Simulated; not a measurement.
# One shape, several levels: C4H8O (butyraldehyde)

We compute a comparison of 6 runs (HF/STO-3G, HF/3-21G, B3LYP/6-31G*, PBE0/def2-SVP, r2SCAN/6-311+G**, MP2/6-31G**) of C4H8O (butyraldehyde). 

The results are computed with an electronic-structure code.

1 further run of the same task is left out (it didn't finish).

### Step 1. Starting point

The species is C4H8O (13 atoms), meant as a singlet with charge 0. SMILES: `CCCC=O`. The coordinates come from a PBE0-D4/def2-TZVP relaxation. This is one conformer, not always the lowest.

Bond lengths: C1–C2 1.520 Å, C2–C3 1.518 Å, C3–C4 1.499 Å, C4–O5 1.201 Å, C1–H6 1.092 Å, C1–H7 1.094 Å, C1–H8 1.091 Å, C2–H9 1.094 Å, C2–H10 1.094 Å, C3–H11 1.099 Å, C3–H12 1.099 Å, C4–H13 1.113 Å. Some angles: C1–C2–C3 113.0°, C2–C3–C4 115.1°, C3–C4–O5 125.2°, C1–C2–H9 109.7°, C1–C2–H10 109.6°, C3–C2–H9 108.7°, C3–C2–H10 108.7°, C2–C1–H6 111.1°, C2–C1–H7 111.1°, C2–C1–H8 111.1°.

### Step 2. Energy and forces at HF/STO-3G (run 1)

Contents of molecule.yaml:

```yaml
crystal:
  periodic: [false, false, false]
  atoms:
    - {symbol: C, position_ang: [-1.358800, 0.247600, 0.768800]}
    - {symbol: C, position_ang: [0.157400, 0.343500, 0.817500]}
    - {symbol: C, position_ang: [0.841700, -0.545800, -0.204400]}
    - {symbol: C, position_ang: [0.730100, -0.083300, -1.626300]}
    - {symbol: O, position_ang: [0.239700, 0.954200, -1.979300]}
    - {symbol: H, position_ang: [-1.817000, 0.888100, 1.525300]}
    - {symbol: H, position_ang: [-1.694400, -0.776900, 0.955600]}
    - {symbol: H, position_ang: [-1.740200, 0.557700, -0.205500]}
    - {symbol: H, position_ang: [0.513100, 0.070500, 1.815300]}
    - {symbol: H, position_ang: [0.465500, 1.378500, 0.645000]}
    - {symbol: H, position_ang: [0.464500, -1.576800, -0.164500]}
    - {symbol: H, position_ang: [1.919000, -0.637400, -0.005700]}
    - {symbol: H, position_ang: [1.164600, -0.781200, -2.376600]}
basis:
  gaussian:
    orbitals: STO-3G
hamiltonian:
  xc: hf
accuracy: high
output: {forces: true, orbitals: {seedname: orbitals}}
```

Launch:

```
dft run molecule.yaml --threads 1 --pin off --max-ram 2610MiB --events-out events.jsonl --progress --plain --runs-dir runs
```

Log:

```text
Warning: RAYON_NUM_THREADS=1 ignored (pool sized by the plan → 1); use --threads N
Functional definition: HF
  name "HF"
  exchange = exact_x
  correlation = 0
718 factors; integrals over basis functions are off by at most 2.5e-9 eV
mean field evaluation 1: about -6202.6866 eV, gradient 3.4e1 eV
mean field evaluation 2: about -6202.9637 eV, gradient 3.4e1 eV
mean field evaluation 4: about -6206.9222 eV, gradient 2.8e0 eV
mean field evaluation 8: about -6206.9778 eV, gradient 1.4e-5 eV
mean field -6206.97432873 eV, -228.1020993424 hartree, gradient 7.8e-9 eV, S^2 0.000000; 0 other end points of the search recorded, 0 dependent functions left out
the calculation of the forces begins
reference -6206.97432873 eV, -228.1020993424 hartree; 20, 20 occupied and 13, 13 virtual orbitals, 718 factors
Total energy: -6206.97432873 eV, -228.1020993424 hartree
Atom 0 at    -1.358800     0.247600     0.768800 Å, force    -1.258290    -0.136944     0.030468 eV/Å
Atom 1 at     0.157400     0.343500     0.817500 Å, force     0.628317     0.796345     0.850680 eV/Å
Atom 2 at     0.841700    -0.545800    -0.204400 Å, force     1.195994    -1.975680     0.577624 eV/Å
Atom 3 at     0.730100    -0.083300    -1.626300 Å, force     0.588399    -1.091507    -1.336410 eV/Å
Atom 4 at     0.239700     0.954200    -1.979300 Å, force    -0.862341     1.790409    -0.574568 eV/Å
Atom 5 at    -1.817000     0.888100     1.525300 Å, force     0.180689    -0.129488    -0.179744 eV/Å
Atom 6 at    -1.694400    -0.776900     0.955600 Å, force     0.144469     0.315452    -0.082894 eV/Å
Atom 7 at    -1.740200     0.557700    -0.205500 Å, force     0.113587    -0.083876     0.213276 eV/Å
Atom 8 at     0.513100     0.070500     1.815300 Å, force    -0.136432     0.034038    -0.214206 eV/Å
Atom 9 at     0.465500     1.378500     0.645000 Å, force    -0.101120    -0.204486     0.039980 eV/Å
Atom 10 at     0.464500    -1.576800    -0.164500 Å, force    -0.028400     0.426923     0.140726 eV/Å
Atom 11 at     1.919000    -0.637400    -0.005700 Å, force    -0.393222     0.191037     0.196168 eV/Å
Atom 12 at     1.164600    -0.781200    -2.376600 Å, force    -0.071647     0.067776     0.338900 eV/Å
Dipole moment:     0.136334    -0.289607     0.169445 e Å
```

Run time: 1.6 s. Hardware: 1 thread of Arm Neoverse V1, shared host; peak memory 0.08 GiB.

### Step 3. Energy and gradient at HF/3-21G (run 2)

Contents of in.yaml:

```yaml
crystal:
  periodic: [false, false, false]
  atoms:
    - {symbol: C, position_ang: [-1.358800, 0.247600, 0.768800]}
    - {symbol: C, position_ang: [0.157400, 0.343500, 0.817500]}
    - {symbol: C, position_ang: [0.841700, -0.545800, -0.204400]}
    - {symbol: C, position_ang: [0.730100, -0.083300, -1.626300]}
    - {symbol: O, position_ang: [0.239700, 0.954200, -1.979300]}
    - {symbol: H, position_ang: [-1.817000, 0.888100, 1.525300]}
    - {symbol: H, position_ang: [-1.694400, -0.776900, 0.955600]}
    - {symbol: H, position_ang: [-1.740200, 0.557700, -0.205500]}
    - {symbol: H, position_ang: [0.513100, 0.070500, 1.815300]}
    - {symbol: H, position_ang: [0.465500, 1.378500, 0.645000]}
    - {symbol: H, position_ang: [0.464500, -1.576800, -0.164500]}
    - {symbol: H, position_ang: [1.919000, -0.637400, -0.005700]}
    - {symbol: H, position_ang: [1.164600, -0.781200, -2.376600]}
basis:
  gaussian:
    orbitals: 3-21G.json
hamiltonian:
  xc: hf
accuracy: high
output:
  forces: true
  orbitals: {seedname: orbitals}
```

The basis set 3-21G is read from a file made from the Basis Set Exchange's data (not shown).

Launch:

```
dft run in.yaml --threads 1 --pin off --max-ram 2610MiB --events-out events.jsonl --progress --plain --runs-dir runs
```

Log:

```text
Warning: RAYON_NUM_THREADS=1 ignored (pool sized by the plan → 1); use --threads N
[... 4 set-up lines as earlier in the session ...]
1499 factors; integrals over basis functions are off by at most 3.9e-9 eV
mean field evaluation 1: about -6246.6072 eV, gradient 3.7e1 eV
mean field evaluation 2: about -6247.0608 eV, gradient 3.7e1 eV
mean field evaluation 4: about -6250.2707 eV, gradient 3.6e0 eV
mean field evaluation 8: about -6250.3366 eV, gradient 1.5e-1 eV
mean field evaluation 16: about -6250.3367 eV, gradient 2.1e-8 eV
mean field -6250.33671608 eV, -229.6956376857 hartree, gradient 2.1e-8 eV, S^2 0.000000; 0 other end points of the search recorded, 0 dependent functions left out
the calculation of the forces begins
reference -6250.33671608 eV, -229.6956376857 hartree; 20, 20 occupied and 41, 41 virtual orbitals, 1499 factors
Total energy: -6250.33671608 eV, -229.6956376857 hartree
Atom 0 at    -1.358800     0.247600     0.768800 Å, force    -0.899051    -0.096037    -0.075800 eV/Å
Atom 1 at     0.157400     0.343500     0.817500 Å, force     0.615726     0.607194     0.446244 eV/Å
Atom 2 at     0.841700    -0.545800    -0.204400 Å, force     0.620239    -1.076470    -0.182515 eV/Å
Atom 3 at     0.730100    -0.083300    -1.626300 Å, force     0.430248    -0.823056    -0.514870 eV/Å
Atom 4 at     0.239700     0.954200    -1.979300 Å, force    -0.378333     0.704346    -0.183466 eV/Å
Atom 5 at    -1.817000     0.888100     1.525300 Å, force     0.135234    -0.147925    -0.183649 eV/Å
Atom 6 at    -1.694400    -0.776900     0.955600 Å, force     0.118487     0.261013    -0.042376 eV/Å
Atom 7 at    -1.740200     0.557700    -0.205500 Å, force     0.183911    -0.064395     0.249699 eV/Å
Atom 8 at     0.513100     0.070500     1.815300 Å, force    -0.146327     0.061919    -0.282999 eV/Å
Atom 9 at     0.465500     1.378500     0.645000 Å, force    -0.121112    -0.311636     0.026243 eV/Å
Atom 10 at     0.464500    -1.576800    -0.164500 Å, force     0.017577     0.354945     0.072443 eV/Å
Atom 11 at     1.919000    -0.637400    -0.005700 Å, force    -0.310526     0.118651     0.067398 eV/Å
Atom 12 at     1.164600    -0.781200    -2.376600 Å, force    -0.266073     0.411451     0.603649 eV/Å
Dipole moment:     0.224444    -0.465285     0.259537 e Å
```

It took 2.1 s on 1 thread of Arm Neoverse V1, shared host; peak memory 0.14 GiB.

Runs 3 to 4 aren't shown in full; the table further down has their settings and results.

### Step 4. Energy and forces at r2SCAN/6-311+G(d,p) (run 5)

Contents of run.yaml:

```yaml
crystal:
  periodic: [false, false, false]
  atoms:
    - symbol: C
      position_ang: [-1.358800, 0.247600, 0.768800]
    - symbol: C
      position_ang: [0.157400, 0.343500, 0.817500]
    - symbol: C
      position_ang: [0.841700, -0.545800, -0.204400]
    - symbol: C
      position_ang: [0.730100, -0.083300, -1.626300]
    - symbol: O
      position_ang: [0.239700, 0.954200, -1.979300]
    - symbol: H
      position_ang: [-1.817000, 0.888100, 1.525300]
    - symbol: H
      position_ang: [-1.694400, -0.776900, 0.955600]
    - symbol: H
      position_ang: [-1.740200, 0.557700, -0.205500]
    - symbol: H
      position_ang: [0.513100, 0.070500, 1.815300]
    - symbol: H
      position_ang: [0.465500, 1.378500, 0.645000]
    - symbol: H
      position_ang: [0.464500, -1.576800, -0.164500]
    - symbol: H
      position_ang: [1.919000, -0.637400, -0.005700]
    - symbol: H
      position_ang: [1.164600, -0.781200, -2.376600]
basis:
  gaussian: {orbitals: 6-311+G_st__st_.json}
magnetization: {spin_polarized: false}
hamiltonian: {xc: {name: r2SCAN}}
accuracy: high
output: {forces: true, orbitals: {seedname: orbitals}}
```

The basis set 6-311+G** is read from a file made from the Basis Set Exchange's data (not shown).

Launch:

```
dft run run.yaml --threads 1 --pin off --max-ram 2610MiB --events-out events.jsonl --progress --plain --runs-dir runs
```

Log:

```text
Warning: RAYON_NUM_THREADS=1 ignored (pool sized by the plan → 1); use --threads N
Functional definition: r2SCAN
  name "r2SCAN"
  parameter k0 = 0.174
  parameter k1 = 0.065
  parameter a1 = 4.9479
  exchange = r2scan_x(k0 = k0, k1 = k1, a1 = a1)
  correlation = r2scan_c
3162 factors; integrals over basis functions are off by at most 3.6e-9 eV
mean field evaluation 1: about -6309.0456 eV, gradient 7.9e1 eV
mean field evaluation 2: about -6289.4772 eV, gradient 1.2e2 eV
mean field evaluation 4: about -6323.1368 eV, gradient 1.4e1 eV
mean field evaluation 8: about -6323.5059 eV, gradient 7.9e-1 eV
mean field evaluation 16: about -6323.5072 eV, gradient 2.6e-4 eV
mean field -6323.50723875 eV, -232.3846047970 hartree, gradient 3.4e-8 eV, S^2 0.000000; 0 other end points of the search recorded, 0 dependent functions left out
the calculation of the forces begins
reference -6323.50724070 eV, -232.3846048684 hartree; 20, 20 occupied and 138, 138 virtual orbitals, 3162 factors
Total energy: -6323.50724070 eV, -232.3846048684 hartree
Atom 0 at    -1.358800     0.247600     0.768800 Å, force    -0.152908    -0.010048    -0.015812 eV/Å
Atom 1 at     0.157400     0.343500     0.817500 Å, force     0.081314     0.097993     0.118816 eV/Å
Atom 2 at     0.841700    -0.545800    -0.204400 Å, force     0.051559    -0.091213     0.026205 eV/Å
Atom 3 at     0.730100    -0.083300    -1.626300 Å, force     0.197675    -0.430361     0.066747 eV/Å
Atom 4 at     0.239700     0.954200    -1.979300 Å, force    -0.278265     0.595738    -0.184993 eV/Å
Atom 5 at    -1.817000     0.888100     1.525300 Å, force    -0.030675     0.034800     0.036689 eV/Å
Atom 6 at    -1.694400    -0.776900     0.955600 Å, force    -0.021883    -0.061483     0.012939 eV/Å
Atom 7 at    -1.740200     0.557700    -0.205500 Å, force    -0.028063     0.019293    -0.055203 eV/Å
Atom 8 at     0.513100     0.070500     1.815300 Å, force     0.024424    -0.015321     0.071646 eV/Å
Atom 9 at     0.465500     1.378500     0.645000 Å, force     0.027262     0.074695    -0.010334 eV/Å
Atom 10 at     0.464500    -1.576800    -0.164500 Å, force    -0.011440    -0.092800     0.007694 eV/Å
Atom 11 at     1.919000    -0.637400    -0.005700 Å, force     0.081308    -0.023698     0.005589 eV/Å
Atom 12 at     1.164600    -0.781200    -2.376600 Å, force     0.059692    -0.097595    -0.079983 eV/Å
Dipole moment:     0.198672    -0.426163     0.298697 e Å
```

Wall time 44 s (1 thread of Arm Neoverse V1, shared host); peak memory 0.69 GiB.

### Step 5. Energy and gradient at MP2/6-31G(d,p) (spherical functions) (run 6)

in.yaml: that of step 3 with these lines changed.

```diff
@@ -18,5 +18,6 @@
   gaussian:
-    orbitals: 3-21G.json
-hamiltonian:
-  xc: hf
+    orbitals: 6-31G_st__st_-spherical.json
+correlation:
+  method: mp2
+  frozen_orbitals: {C: 1, H: 0, O: 1}
 accuracy: high
```

The basis set 6-31G** is read from a file made from the Basis Set Exchange's data (not shown).

Launch:

```
dft run in.yaml --threads 1 --pin off --max-ram 2610MiB --events-out events.jsonl --progress --plain --runs-dir runs
```

Log:

```text
Warning: RAYON_NUM_THREADS=1 ignored (pool sized by the plan → 1); use --threads N
[... 4 set-up lines as earlier in the session ...]
2731 factors; integrals over basis functions are off by at most 7.5e-9 eV
mean field evaluation 1: about -6281.8842 eV, gradient 4.0e1 eV
mean field evaluation 2: about -6281.9655 eV, gradient 4.0e1 eV
mean field evaluation 4: about -6285.6817 eV, gradient 4.7e0 eV
mean field evaluation 8: about -6285.7629 eV, gradient 1.9e-1 eV
mean field evaluation 16: about -6285.7632 eV, gradient 1.1e-8 eV
mean field -6285.76315443 eV, -230.9975352818 hartree, gradient 1.1e-8 eV, S^2 0.000000; 0 other end points of the search recorded, 0 dependent functions left out
5 core orbitals not correlated: weight in the atoms' cores, before any rotation towards them, 1.000 or more for the frozen orbitals, at most 0.000 for the correlated occupied ones
reference -6285.76315443 eV, -230.9975352818 hartree; 15, 15 occupied and 90, 90 virtual orbitals, 2731 factors
second order -20.05716539 eV of doubles, -0.00000000 eV of singles
the calculation of the forces begins
Total energy: -6305.82031982 eV, -231.7346225147 hartree
Atom 0 at    -1.358800     0.247600     0.768800 Å, force    -0.289445    -0.019528    -0.026062 eV/Å
Atom 1 at     0.157400     0.343500     0.817500 Å, force     0.120366     0.170456     0.131654 eV/Å
Atom 2 at     0.841700    -0.545800    -0.204400 Å, force     0.265512    -0.392099     0.141995 eV/Å
Atom 3 at     0.730100    -0.083300    -1.626300 Å, force     0.776093    -1.677963     0.195009 eV/Å
Atom 4 at     0.239700     0.954200    -1.979300 Å, force    -0.869928     1.812557    -0.552043 eV/Å
Atom 5 at    -1.817000     0.888100     1.525300 Å, force     0.040899    -0.044394    -0.052700 eV/Å
Atom 6 at    -1.694400    -0.776900     0.955600 Å, force     0.054841     0.088012    -0.015675 eV/Å
Atom 7 at    -1.740200     0.557700    -0.205500 Å, force     0.061715    -0.020178     0.073616 eV/Å
Atom 8 at     0.513100     0.070500     1.815300 Å, force    -0.038369     0.012857    -0.063543 eV/Å
Atom 9 at     0.465500     1.378500     0.645000 Å, force    -0.019456    -0.077293     0.002398 eV/Å
Atom 10 at     0.464500    -1.576800    -0.164500 Å, force    -0.004961     0.092885     0.037022 eV/Å
Atom 11 at     1.919000    -0.637400    -0.005700 Å, force    -0.084146     0.031175     0.024654 eV/Å
Atom 12 at     1.164600    -0.781200    -2.376600 Å, force    -0.013120     0.023513     0.103677 eV/Å
Dipole moment:     0.182933    -0.379540     0.235467 e Å
```

It took 23 s on 1 thread of Arm Neoverse V1, shared host; peak memory 0.54 GiB.

### Step 6. The series

| run | level | Cartesian functions | frozen core orbitals | energy (Eh) | dipole moment (D) | HOMO energy (eV) | LUMO energy (eV) | wall time |
| --- | --- | --- | --- | --- | --- | --- | --- | --- |
| 1 | HF/STO-3G | no | – | -228.102099 | 1.74 | -8.95 | 8.21 | 1.6 s |
| 2 | HF/3-21G | no | – | -229.695638 | 2.78 | -11.08 | 4.51 | 2.1 s |
| 3 | B3LYP/6-31G* (Cartesian functions) | yes | – | -232.457929 | 2.43 | -6.87 | -0.45 | 15 s |
| 4 | PBE0/def2-SVP | no | – | -232.013242 | 2.48 | -7.28 | -0.39 | 21 s |
| 5 | r2SCAN/6-311+G** | no | – | -232.384605 | 2.68 | -6.15 | -1.62 | 44 s |
| 6 | MP2/6-31G** (spherical functions) | no | 5 | -231.734623 | 2.32 | -11.24 | 4.36 | 23 s |

### Step 7. Outcome

| quantity | value |
| --- | --- |
| run 6: total energy | -231.73462 Eh |
| run 6: dipole moment (correlated density) | 2.32 D |
| run 6: HOMO energy (Hartree–Fock orbitals) | -11.24 eV |
| run 6: LUMO energy (Hartree–Fock orbitals) | 4.36 eV |
| run 6: HOMO–LUMO gap (Hartree–Fock orbitals) | 15.60 eV |
| run 6: correlation energy (5 core orbitals frozen) | -737.1 mEh |
| run 6: largest force on an atom | 2.085 eV/Å |

In words: The dipole moment (its size) runs from 1.74 D (HF/STO-3G) to 2.78 D (HF/3-21G). Over runs 1, 2, 3, 4, 5 the HOMO–LUMO gap runs from 4.54 eV (r2SCAN/6-311+G**) to 17.16 eV (HF/STO-3G). The two ends differ in method and basis. Totals of different functionals can't be ranked against each other. In run 1 the basis is minimal, so the values are rough. All runs together took 1.8 min, the longest 44 s.
